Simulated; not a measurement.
Reaction (substitution at a C–C bond): `N=C(O)CCO` + `NC=C=O` → `O=C=CNCO` + `CC(=N)O`

Gas-phase electronic energies from the program, PBE0-D4/def2-TZVP geometries. CCSD(T)/CBS adds triple-zeta CCSD(T) − MP2 to the extrapolated MP2 energy (def2 sets, frozen cores). DFT in def2-TZVPP. Each species was taken in one conformer, which may not be the lowest.

```tsv
species	PBE0-D4 energy (Eh)
`N=C(O)CCO`	-323.50714
`NC=C=O`	-207.79399
`O=C=CNCO`	-322.24139
`CC(=N)O`	-209.05230
```

Work out ΔE.

ΔE = (-322.24139) + (-209.05230) − (-323.50714) − (-207.79399) = 0.00744 Eh = +4.7 kcal/mol. CCSD(T)/CBS gives +4.8 kcal/mol.

Largest T1 diagnostic among the species: 0.015.

The D4 term adds +0.7 kcal/mol with B3LYP and +0.4 kcal/mol with PBE0; it sums over pairs of atoms, weighted by their polarisabilities, and B3LYP, whose exchange is more repulsive, gets the larger term. In def2-TZVPP, CCSD(T) changes the Hartree–Fock value by +2.7 kcal/mol (the triples alone add +0.3 kcal/mol) and MP2 changes it by +2.8 kcal/mol.

B3LYP here is the variant with VWN-RPA as its local correlation; programs differ in this.

Wall-clock times of runs on species here (7 to 13 atoms): PBE0-D4/def2-TZVPP single point (4 runs), 1.4 to 3.3 s each; CCSD(T)/def2-TZVPP single point (4 runs), 25 s to 6.6 min each. They ran on 2 to 4 threads of Arm Neoverse V1 or Arm Neoverse V2. The hosts were shared, and the program was a development build.
